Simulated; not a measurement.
Reactions of C₄H₇F (`FCC1CC1`).

Computed with an electronic-structure code on PBE0-D4/def2-TZVP structures; ΔE is electronic, products minus reactants. CCSD(T)/CBS adds triple-zeta CCSD(T) − MP2 to the extrapolated MP2 energy (def2 sets, frozen cores). This one scheme is used for every species. Functionals use def2-TZVPP. B3LYP here is the variant with VWN-RPA as its local correlation; programs differ in this. No spin–orbit coupling; open shells (•) take unrestricted orbitals. Each species was taken in one conformer, which may not be the lowest.

```tsv
reaction	CCSD(T)/CBS(def2) (kcal/mol)
`FCC1CC1` → `[CH2]F`• + `[CH]1CC1`•	107.4
`FCC1CC1` + NH₃ → `NCC1CC1` + H–F	-1.9
`FCC1CC1` → `FC1CC1` + `[CH2]` (triplet)	?
`FCC1CC1` → `C1CC1` + `[CH]F`	91.4
`FCC1CC1` → `FC1CCC1`	-5.0
```

Question: Fill in the missing values. (An estimate is asked.)

Answer: Computed: `FCC1CC1` → `FC1CC1` + `[CH2]` (triplet): +107.4 kcal/mol.

Largest T1 diagnostic: 0.018, for `[CH]F`.

Wall-clock times of runs on species here: PBE0-D4/def2-TZVP vibrational analysis (10 runs), 1.2 s to 2.2 min each. They ran on 2 to 4 threads of AMD EPYC 7R13 (where recorded). Some shared hosts; development build.
